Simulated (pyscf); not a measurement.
Structures and frequencies: ωB97X-D3(BJ)/def2-SVP in PySCF. Correlated levels are frozen-core, on RHF or UHF. ΔMP2 is the change of the MP2 total energy from the triple- to the quadruple-zeta basis.

Question: Estimate by transition-state theory the rate constant of `[PH]=[PH]` + `[SiH2]` [singlet] → `[P]#[P]` + `[SiH4]` (singlet surface; H–P, H–P broken, H–Si, H–Si formed) at 1200 K, with CCSD(T)/def2-TZVPP + ΔMP2(QZVPP) energies (ideal gas, 1 atm, RRHO with modes under 100 cm⁻¹ raised to 100, one conformer, R ln 2 for chiral ones without a mode under 150 cm⁻¹; no tunnelling). The separated diphosphene is the trans isomer, while the saddle holds its two hydrogens cis; take the isomers to be in equilibrium.

Answer: The electronic barrier is 0.6 kcal/mol and the thermal terms add +40.1, so ΔG‡ = 40.7 kcal/mol. With k_BT/h = 2.50e+13 s⁻¹ and RT = 2.385 kcal/mol, and a volume of 1.64e-19 cm³ per molecule at 1 atm, k = 1.6e-13 cm³ molecule⁻¹ s⁻¹. Wigner's tunnelling factor for 665i cm⁻¹ would be 1.03. A shift of 1 kcal/mol in the barrier changes k by a factor 1.5. The rate constant doesn't hold for trans-diphosphene that has no time to turn into the cis form, since that turn is a step of its own. On the reactant side the descent ends in an adduct with a H–Si contact, 8.5 kcal/mol under the separated species and 8.7 kcal/mol under the saddle at ωB97X-D3(BJ)/def2-TZVP. What is counted as formed (H–Si) is already present as a longer contact in the reactant adduct; forming that adduct is a step of its own. One saddle was located; it need not be the lowest between these sides. The CCSD(T) − MP2 part came from the unnamed code, without density fitting, on the same reference.
